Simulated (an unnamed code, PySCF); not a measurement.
Two free donors, S(CH3)2 and H2O, and the adduct of NH3 with Al(H)3. Isolated molecules, 0 K electronic values unless said otherwise. One relaxed conformer stands for each flexible species; it need not be the lowest. Strings in code marks are SMILES.

Quantity: vertical ionisation energy (energy after one electron is removed minus that of the parent at the parent's geometry), in eV.

Level 1: B3LYP-D3(BJ)/def2-TZVP // B3LYP-D3(BJ)/def2-SVP (PySCF)
Level 2: frozen-core MP2/cc-pVTZ // B3LYP-D3(BJ)/def2-SVP (unnamed code)
Level 3: minus the HOMO energy of B3LYP-D3(BJ)/def2-TZVP // B3LYP-D3(BJ)/def2-SVP (PySCF)
Level 4: HF/cc-pVTZ // B3LYP-D3(BJ)/def2-SVP (unnamed code)

```csv
species,level 2,level 3,level 4
`CSC`,8.75,6.05,7.60
`O`,12.65,8.61,10.88
[Al(H)3(NH3)],10.15,7.23,9.41
```

Q: What does level 1 give for each?

A: 
- `CSC`: 8.63
- `O`: 12.69
- [Al(H)3(NH3)]: 9.89
